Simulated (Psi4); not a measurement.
**C2F4 (tetrafluoroethylene) at TPSS/6-31G(d) (spherical functions, sweep point 3)**

Aim: the vertical ionisation energy of C2F4 (tetrafluoroethylene) at TPSS/6-31G* (spherical functions, sweep point 3), from 2 runs. 

Program for the calculation: Psi4 1.11.

**1. The molecule**

C2F4: 6 atoms, total charge 0, spin state singlet. SMILES: `FC(F)=C(F)F`. Geometry: relaxed at PBE0-D4/def2-TZVP.

Bond lengths: F1–C2 1.310 Å, C2–F3 1.310 Å, C2–C4 1.320 Å, C4–F5 1.310 Å, C4–F6 1.310 Å. Angles: F1–C2–F3 113.3°, F1–C2–C4 123.4°, F3–C2–C4 123.4°, C2–C4–F5 123.4°, C2–C4–F6 123.4°, F5–C4–F6 113.3°.

**2. A single-point energy at TPSS/6-31G(d) (spherical functions, sweep point 3)**

Input file c2f4.py:

```python
import psi4

psi4.set_memory(1600000000)
psi4.set_num_threads(1)
psi4.set_output_file('output.dat', False)

m = psi4.geometry("""
0 1
F      1.169200    -1.134500    -0.708000
C      0.202500    -0.640200     0.025700
F     -0.337500    -1.520600     0.832300
C     -0.188400     0.618800    -0.041100
F      0.351500     1.499300    -0.847600
F     -1.155200     1.113100     0.692600
units angstrom
symmetry c1
""")

psi4.set_options(dict(basis='6-31G*', puream=True, scf_type='pk', dft_radial_points=99, dft_spherical_points=590))

e, wfn = psi4.energy("TPSS", return_wfn=True)
print(f'total energy {e:.8f} hartree = {e * 27.211386:.5f} eV')
```

Launch:

```sh
$ python c2f4.py
```

output.dat:

```text
[...]
  Running in c1 symmetry.
[...]
  Nuclear repulsion =  245.555220689731556
[...]
  Multiplicity = 1
[...]
  Nalpha       = 24
  Nbeta        = 24
[...]
    Number of basis functions: 84
[...]
   @RKS iter   1:  -475.48061716736311    2.50123e-02   4.73900e-03 DIIS/ADIIS
[...]
   @RKS iter   7:  -475.53804511731965   -4.04884e-09   3.67404e-07 DIIS
[...]
    Orbital Energies [Eh]
    ---------------------
    Doubly Occupied:
       1A    -24.469231     2A    -24.469173     3A    -24.469170
       4A    -24.469140     5A    -10.161624     6A    -10.160959
       7A     -1.223749     8A     -1.209727     9A     -1.167036
      10A     -1.156412    11A     -0.735626    12A     -0.594238
      13A     -0.551568    14A     -0.546425    15A     -0.503921
      16A     -0.491516    17A     -0.445422    18A     -0.416508
      19A     -0.391302    20A     -0.386721    21A     -0.383554
      22A     -0.381214    23A     -0.363988    24A     -0.205234
[...]
  @RKS Final Energy:  -475.53804511731965
   => Energetics <=
    Nuclear Repulsion Energy =            245.5552206897315557
    One-Electron Energy =               -1147.3719359103765782
    Two-Electron Energy =                 479.0907800443291649
    DFT Exchange-Correlation Energy =     -52.8121099410037615
    Empirical Dispersion Energy =           0.0000000000000000
    VV10 Nonlocal Energy =                  0.0000000000000000
    Total Energy =                       -475.5380451173196548
[...]
 Multipole Moments:
 ------------------------------------------------------------------------------------
     Multipole            Electronic (a.u.)      Nuclear  (a.u.)        Total (a.u.)
 ------------------------------------------------------------------------------------
 L = 1.  Multiply by 2.5417464519 to convert [e a0] to [Debye]
 Dipole X            :          0.0000803            0.0000453            0.0001255
 Dipole Y            :          0.0000473           -0.0000226            0.0000247
 Dipole Z            :         -0.0000983           -0.0000226           -0.0001210
 Magnitude           :                                                    0.0001761
[...]
```

Standard output:

```text
total energy -475.53804512 hartree = -12940.04930 eV
```

Run time: 24 s. Hardware: 1 thread of Intel Xeon Platinum 8223CL at 3.00GHz (Skylake/Cascade Lake), shared host; peak memory 0.87 GiB.

**3. The doublet cation at the same level**

Input file c2f4.py:

```python
import psi4

psi4.set_memory('1600 MB')
psi4.set_num_threads(1)
psi4.set_output_file('c2f4.out', False)

molecule = psi4.geometry("""
1 2
F      1.169200    -1.134500    -0.708000
C      0.202500    -0.640200     0.025700
F     -0.337500    -1.520600     0.832300
C     -0.188400     0.618800    -0.041100
F      0.351500     1.499300    -0.847600
F     -1.155200     1.113100     0.692600
symmetry c1
""")

psi4.set_options({
    'basis': '6-31G*',
    'reference': 'uks',
    'puream': True,
    'scf_type': 'pk',
    'dft_radial_points': 99,
    'dft_spherical_points': 590,
    'maxiter': 100,
})

e_tot, wfn = psi4.energy('TPSS', molecule=molecule, return_wfn=True)
print(f'TPSS energy: {e_tot:.10f} Eh')
```

Launch:

```sh
$ python c2f4.py
```

c2f4.out:

```text
[...]
  Running in c1 symmetry.
[...]
  Nuclear repulsion =  245.555220689731556
[...]
  Multiplicity = 2
[...]
  Nalpha       = 24
  Nbeta        = 23
[...]
    Number of basis functions: 84
[...]
   @UKS iter   1:  -475.16685767250243    3.38772e-01   3.16664e-03 ADIIS/DIIS
[...]
   @UKS iter   9:  -475.18902617298727   -6.41978e-09   1.47428e-07 DIIS
[...]
   @S^2 Observed:                7.515466245E-01
[...]
    Orbital Energies [Eh]
    ---------------------
    Alpha Occupied:
       1A    -24.776301     2A    -24.776245     3A    -24.776239
       4A    -24.776216     5A    -10.514066     6A    -10.513413
       7A     -1.524653     8A     -1.508150     9A     -1.464683
      10A     -1.453232    11A     -1.077496    12A     -0.885794
      13A     -0.847986    14A     -0.841709    15A     -0.805310
      16A     -0.794136    17A     -0.745617    18A     -0.701463
      19A     -0.686792    20A     -0.682347    21A     -0.674105
      22A     -0.667921    23A     -0.648946    24A     -0.535582
    Alpha Virtual:
      25A     -0.319063    26A     -0.264800    27A     -0.202982
[...]
  @UKS Final Energy:  -475.18902617298727
   => Energetics <=
    Nuclear Repulsion Energy =            245.5552206897315557
    One-Electron Energy =               -1133.0656499556989729
    Two-Electron Energy =                 464.6487488997286164
    DFT Exchange-Correlation Energy =     -52.3273458067484256
    Empirical Dispersion Energy =           0.0000000000000000
    VV10 Nonlocal Energy =                  0.0000000000000000
    Total Energy =                       -475.1890261729872691
  UHF NO Occupations:
  HONO-2 :   22  A 1.9998162
  HONO-1 :   23  A 1.9997714
[...]
 Multipole Moments:
 ------------------------------------------------------------------------------------
     Multipole            Electronic (a.u.)      Nuclear  (a.u.)        Total (a.u.)
 ------------------------------------------------------------------------------------
 L = 1.  Multiply by 2.5417464519 to convert [e a0] to [Debye]
 Dipole X            :          0.0001308            0.0000453            0.0001761
 Dipole Y            :         -0.0000694           -0.0000226           -0.0000921
 Dipole Z            :         -0.0000937           -0.0000226           -0.0001163
 Magnitude           :                                                    0.0002303
[...]
```

On the terminal:

```text
TPSS energy: -475.1890261730 Eh
```

It took 44 s on 1 thread of Intel Xeon Platinum 8223CL at 3.00GHz (Skylake/Cascade Lake), shared host; peak memory 0.87 GiB.

**4. Summary of results**

Level: TPSS/6-31G* (spherical functions, sweep point 3).

| quantity | value |
| --- | --- |
| singlet C2F4: total energy | -475.53805 Eh |
| singlet C2F4: dipole moment | 0.00 D |
| singlet C2F4: HOMO energy | -5.58 eV |
| singlet C2F4: LUMO energy | 0.45 eV |
| singlet C2F4: HOMO–LUMO gap | 6.04 eV |
| doublet cation: total energy | -475.18903 Eh |
| doublet cation: HOMO energy (highest over α and β) | -14.57 eV |
| doublet cation: LUMO energy (lowest over α and β) | -13.37 eV |
| doublet cation: ⟨S²⟩ | 0.752 |
| vertical ionisation energy (to the doublet cation) | 9.497 eV |

**Reading.** The vertical ionisation energy comes to 9.50 eV (219 kcal/mol). The negative HOMO energy of the first species, 5.58 eV, lies 3.91 eV below that difference.
